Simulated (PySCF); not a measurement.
Gas-phase reaction: (CH₃)₂SiH₂ + 2 C₂HF ⇌ (CH₃)₂SiF₂ + 4 CH

Computed with PySCF (xtb for GFN2) and rigid-rotor harmonic-oscillator thermochemistry at 1 bar. † marks an energy on the PBE0/def2-TZVP geometry and frequencies; other levels use their own. Open shells (unrestricted): CH (multiplicity 2); the rest are closed-shell singlets. GFN2 has no spin-polarisation term. Spin-orbit splitting is ignored; it lowers the true energy and changes the entropy of CH. B3LYP is the form with VWN-RPA correlation. Warning, spin contamination: CH (B3LYP/def2-TZVP†, BLYP/def2-TZVP†, PBE/def2-SVP).

BLYP/def2-TZVP† gives ΔH°(298 K) = 1359 kJ.

What do GFN2-xTB, PBE/def2-SVP, B3LYP/def2-TZVP† give?

GFN2-xTB: 1940 kJ; PBE/def2-SVP: 1562 kJ; B3LYP/def2-TZVP†: 1332 kJ. For scale, ΔH°(298 K) is 1359 kJ at this level, 1349 kJ at ωB97M-V/def2-TZVP†, and runs from 1332 to 1940 kJ over the 14 levels computed.
